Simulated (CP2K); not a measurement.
# GFN1-xTB run of C3H6S (SMILES C/C=C/S)

What is the energy difference between two shapes of C3H6S at GFN1-xTB? 

Program for the calculation: CP2K 2026.2.

## 1. The molecule

C3H6S: 10 atoms, total charge 0, spin state singlet. SMILES: `C/C=C/S`. The coordinates come from a GFN2-xTB relaxation. This is one conformer, not always the lowest.

Bond lengths: C1–C2 1.492 Å, C2–C3 1.323 Å, C3–S4 1.756 Å, C1–H5 1.090 Å, C1–H6 1.087 Å, C1–H7 1.090 Å, C2–H8 1.083 Å, C3–H9 1.078 Å, S4–H10 1.333 Å. Some angles: C1–C2–C3 123.8°, C2–C3–S4 125.8°, C1–C2–H8 116.0°, C3–C2–H8 120.2°, C2–C1–H5 110.1°, C2–C1–H6 111.1°, C2–C1–H7 110.1°, C2–C3–H9 122.8°, S4–C3–H9 111.4°, C3–S4–H10 96.5°.

## 2. Energy and gradient at GFN1-xTB

Input file molecule.inp:

```
&force_eval
  method Quickstep
  &dft
    ! Quickstep
    &qs
      method XTB
      eps_default 1.0E-10
      &xtb
        gfn_type 1
        check_atomic_charges F
      &end xtb
    &end qs
    ! isolated system
    &poisson
      periodic NONE
      poisson_solver ANALYTIC
    &end poisson
    ! self-consistent field
    &scf
      scf_guess ATOMIC
      eps_scf 1.0E-07
      max_scf 50
      &ot
        minimizer CG
        preconditioner FULL_SINGLE_INVERSE
      &end ot
      &outer_scf
        eps_scf 1.0E-07
        max_scf 10
      &end outer_scf
    &end scf
    ! extra output
    &print
      &moments
        periodic F
        reference COM
        max_moment 1
      &end moments
      &mo_cubes
        nlumo 1
        nhomo -1
        write_cube F
      &end mo_cubes
      &hirshfeld OFF
      &end hirshfeld
    &end print
  &end dft
  ! atoms, cell and kinds
  &subsys
    ! box in angstrom
    &cell
      abc 12 11.9 10.7
      periodic NONE
    &end cell
    &coord
      C     -1.074950     0.968300     0.336680
      C      0.042130     0.181600    -0.262310
      C      0.554450    -0.906650     0.289840
      S      1.865910    -1.871690    -0.366950
      H     -1.920180     1.002070    -0.350610
      H     -1.401980     0.529640     1.275640
      H     -0.755550     1.994340     0.518510
      H      0.431370     0.551050    -1.202700
      H      0.198990    -1.310410     1.224590
      H      2.059800    -1.138240    -1.462690
    &end coord
    &topology
      &center_coordinates
      &end center_coordinates
    &end topology
  &end subsys
  &print
    &forces ON
    &end forces
  &end print
&end force_eval

&global
  project molecule
  run_type ENERGY_FORCE
  print_level MEDIUM
&end global
```

The run is started by

```
OMP_NUM_THREADS=1 cp2k.psmp molecule.inp > molecule.out
```

The program printed:

```text
CP2K| version string:                                       CP2K version 2026.2
[...]
 GLOBAL| Method name                                                        CP2K
[...]
 GLOBAL| Run type                                                   ENERGY_FORCE
[...]
                             - Atoms:                                         10
[...]
                             - Spherical basis functions:                     33
[...]
 Number of electrons:                                                         24
[...]
     1 OT CG       0.80E-01    0.0     0.02533137       -13.2361672548 -1.32E+01
[...]
    13 OT CG       0.12E+00    0.0     0.00000008       -13.2469004006 -1.39E-12
  *** SCF run converged in    13 steps ***
[...]
 TB_DIPOLE| Moment [Debye]         -0.22476987       0.59491206      -0.37762351
 TB_DIPOLE| Derivative [a.u.]       0.00000000       0.00000000       0.00000000
[...]
 ENERGY| Total FORCE_EVAL ( QS ) energy [hartree]            -13.246900400624840
 FORCES| Atomic forces [hartree/bohr]
 FORCES|   Atom     x               y               z               |f|
 FORCES|      1 -2.32255687E-03  2.26488616E-03  4.92561101E-04   3.28124918E-03
 FORCES|      2  1.81998217E-03 -7.91406893E-05 -2.32685479E-03   2.95513985E-03
 FORCES|      3  7.67834032E-03 -6.85847992E-03 -2.45402631E-03   1.05838510E-02
 FORCES|      4 -3.16960298E-03  3.81147684E-03 -1.08815413E-04   4.95838477E-03
 FORCES|      5 -1.75584929E-03  9.38968869E-05 -7.50723485E-04   1.91191242E-03
 FORCES|      6 -1.20343672E-03 -6.46581692E-04  2.34864125E-03   2.71706525E-03
 FORCES|      7  2.16261234E-04  1.77338137E-03  7.14433672E-04   1.92407533E-03
 FORCES|      8  5.23664309E-04  1.67406024E-03 -2.62627566E-03   3.15816811E-03
 FORCES|      9 -2.04708306E-03 -5.21654873E-04  3.32343778E-03   3.93800858E-03
 FORCES|     10  2.60280879E-04 -1.51184431E-03  1.38762184E-03   2.06855354E-03
 FORCES| Sum    -3.38596338E-16 -7.81709766E-16  6.85215773E-17
 FORCES| Total atomic force                                       8.54641940E-16
[...]
```

Run time: 0.46 s. Hardware: 1 thread of Arm Neoverse V1, shared host.

## 3. The distorted shape

Input file molecule.inp:

```
&GLOBAL
 PROJECT_NAME molecule
 RUN_TYPE ENERGY_FORCE
 PRINT_LEVEL MEDIUM
&END GLOBAL

&FORCE_EVAL
 METHOD QUICKSTEP
 &DFT
  ! Quickstep
  &QS
   METHOD XTB
   EPS_DEFAULT 1.0E-10
   &XTB
    GFN_TYPE 1
    CHECK_ATOMIC_CHARGES F
   &END XTB
  &END QS
  ! cluster boundary conditions
  &POISSON
   PERIODIC NONE
   POISSON_SOLVER ANALYTIC
  &END POISSON
  ! self-consistent field
  &SCF
   SCF_GUESS ATOMIC
   EPS_SCF 1.0E-07
   MAX_SCF 50
   &OT
    MINIMIZER CG
    PRECONDITIONER FULL_SINGLE_INVERSE
   &END OT
   &OUTER_SCF
    EPS_SCF 1.0E-07
    MAX_SCF 10
   &END OUTER_SCF
  &END SCF
  &PRINT
   &MOMENTS
    PERIODIC F
    REFERENCE COM
    MAX_MOMENT 1
   &END MOMENTS
   &MO_CUBES
    NLUMO 1
    NHOMO -1
    WRITE_CUBE F
   &END MO_CUBES
   &HIRSHFELD OFF
   &END HIRSHFELD
  &END PRINT
 &END DFT
 ! structure
 &SUBSYS
  &CELL
   ABC 12.1 11.8 10.6
   PERIODIC NONE
  &END CELL
  &COORD
   C     -1.122125     0.871192     0.344662
   C     -0.032687     0.282751    -0.161112
   C      0.664419    -1.072163     0.348878
   S      1.917295    -1.762056    -0.236276
   H     -1.979733     1.222509    -0.429820
   H     -1.326311     0.341751     1.298254
   H     -0.777899     2.086884     0.501708
   H      0.372867     0.525893    -1.160422
   H      0.196655    -1.409445     1.257529
   H      2.081447    -1.070436    -1.333409
  &END COORD
  &TOPOLOGY
   &CENTER_COORDINATES
   &END CENTER_COORDINATES
  &END TOPOLOGY
 &END SUBSYS
 &PRINT
  &FORCES ON
  &END FORCES
 &END PRINT
&END FORCE_EVAL
```

The run is started by

```
OMP_NUM_THREADS=1 cp2k.psmp molecule.inp > molecule.out
```

The program printed:

```text
CP2K| version string:                                       CP2K version 2026.2
[...]
 GLOBAL| Method name                                                        CP2K
[...]
 GLOBAL| Run type                                                   ENERGY_FORCE
[...]
                             - Atoms:                                         10
[...]
                             - Spherical basis functions:                     33
[...]
 Number of electrons:                                                         24
[...]
     1 OT CG       0.80E-01    0.0     0.03070115       -13.1165795517 -1.31E+01
[...]
    15 OT CG       0.93E-01    0.0     0.00000007       -13.1272152711 -9.20E-13
  *** SCF run converged in    15 steps ***
[...]
 TB_DIPOLE| Moment [Debye]          0.33544196      -0.17235749      -0.41810505
 TB_DIPOLE| Derivative [a.u.]       0.00000000       0.00000000       0.00000000
[...]
 ENERGY| Total FORCE_EVAL ( QS ) energy [hartree]            -13.127215271119145
 FORCES| Atomic forces [hartree/bohr]
 FORCES|   Atom     x               y               z               |f|
 FORCES|      1 -8.00764022E-02  1.21187904E-01  2.83827069E-02   1.48001069E-01
 FORCES|      2  1.59659787E-01 -1.68012162E-01 -4.15952237E-02   2.35477168E-01
 FORCES|      3 -1.82142477E-01  1.82856725E-01  1.47459372E-02   2.58514809E-01
 FORCES|      4  1.15444662E-01 -7.33260098E-02 -4.31099307E-02   1.43396791E-01
 FORCES|      5  2.18195664E-02 -3.47556350E-02  3.26651394E-02   5.24505383E-02
 FORCES|      6 -2.03730077E-02  1.95909817E-02 -9.10173538E-03   2.96935614E-02
 FORCES|      7 -1.54911202E-02 -5.09215287E-02  1.21315250E-02   5.45907573E-02
 FORCES|      8 -3.47088400E-03  4.19866940E-03  9.36678908E-03   1.08357094E-02
 FORCES|      9  4.06910880E-03 -7.30376058E-03  5.41488884E-03   9.96110367E-03
 FORCES|     10  5.60767588E-04  6.48481562E-03 -8.90009667E-03   1.10262874E-02
 FORCES| Sum    -2.21177243E-17 -2.20309881E-16  6.07153217E-17
 FORCES| Total atomic force                                       2.29590914E-16
[...]
```

Wall time 0.52 s (1 thread of Arm Neoverse V1, shared host).

## 4. Outcome

Level: GFN1-xTB.

| quantity | value |
| --- | --- |
| first shape: total energy | -13.24690 Eh |
| first shape: dipole moment (from atomic charges alone) | 0.74 D |
| first shape: HOMO energy | -10.61 eV |
| first shape: dispersion energy | -8.17 kJ/mol |
| first shape: largest force on an atom | 0.544 eV/Å |
| distorted shape: total energy | -13.12722 Eh |
| distorted shape: dipole moment (from atomic charges alone) | 0.56 D |
| distorted shape: HOMO energy | -9.50 eV |
| distorted shape: dispersion energy | -8.18 kJ/mol |
| distorted shape: largest force on an atom | 13.293 eV/Å |
| energy change with the atoms displaced | 3.257 eV |

In words: With the atoms displaced the energy rises by 3.26 eV (75 kcal/mol). The first shape isn't relaxed at this level, so the change isn't measured from a minimum. The largest force (first shape) is 0.54 eV/Å: the shape isn't a stationary point for this species at this level. The dipole (first shape) comes from point charges on the atoms alone, without atomic dipoles, so it is partial. The dipole (distorted shape) comes from point charges on the atoms alone, without atomic dipoles, so it is partial.
